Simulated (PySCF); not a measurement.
**Level sweep**

C4H5FO.
SMILES: `O=C1CC(F)C1`

PySCF, dipoles from the SCF density, polarisabilities from static response with core orbitals frozen. Isolated species at its PBE0-D3(BJ)/def2-SVP geometry (one conformer only).

Compare the levels for these properties.

| level | μ (D) | α (Å³) | anisotropy (Å³) |
| --- | --- | --- | --- |
| LDA/def2-SVPD | 1.631 | 7.68 | 2.15 |
| PBE/def2-SVPD | 1.578 | 7.63 | 2.15 |
| B3LYP/def2-SVPD | 1.640 | 7.36 | 2.01 |
| PBE0/def2-SVPD | 1.646 | 7.28 | 1.99 |
| BHandHLYP/def2-SVPD | 1.728 | 7.05 | 1.87 |
| CAM-B3LYP/def2-SVPD | 1.674 | 7.24 | 1.95 |
| wB97X-D/def2-SVPD | 1.680 | 7.23 | 1.95 |
| LC-wPBE/def2-SVPD | 1.660 | 7.08 | 1.91 |
| HF/def2-SVPD | 1.885 | 6.76 | 1.72 |
| PBE0/6-31G* | 1.529 | 6.07 | 1.56 |
| PBE0/def2-SVP | 1.454 | 6.16 | 1.53 |
| PBE0/6-31+G* | 1.622 | 6.92 | 2.02 |
| PBE0/aug-cc-pVDZ | 1.644 | 7.42 | 2.09 |
| PBE0/def2-TZVP | 1.620 | 6.99 | 1.89 |
| PBE0/def2-TZVPD | 1.646 | 7.43 | 2.05 |

The anisotropy is √(½[(α1 − α2)² + (α2 − α3)² + (α3 − α1)²]). The dipole runs from 1.45 D (PBE0/def2-SVP) to 1.88 D (HF/def2-SVPD). No reference polarisability is at hand; against PBE0 in the largest diffuse basis at hand (def2-TZVPD) the other PBE0 rows deviate by 6-31G* -18%, def2-SVP -17%, 6-31+G* -7%, def2-SVPD -2%, aug-cc-pVDZ 0%, def2-TZVP -6%. In one basis (def2-SVPD) the functionals order the polarisability from HF (lowest) to LDA (highest), a spread of 14%. With PBE0 the polarisability is 6.41 Å³ without diffuse functions (mean of 6-31G*, def2-SVP and def2-TZVP) and 7.26 Å³ with them (mean of 6-31+G*, def2-SVPD, aug-cc-pVDZ and def2-TZVPD).

Cost: 14 timed runs behind this (inputs of 11 atoms) took 8.3 to 79 s of wall time each (median 36 s), on one thread (processor not recorded). For example: TDDFT PBE0/6-31G*, 8.3 s; TDDFT PBE0/6-31+G*, 12 s; TDDFT PBE0/def2-TZVP, 28 s; TDDFT wB97X-D/def2-SVPD, 38 s; TDDFT PBE0/def2-TZVPD, 42 s; TDDFT B3LYP/def2-SVPD, 79 s. Each time covers all that its run computed.
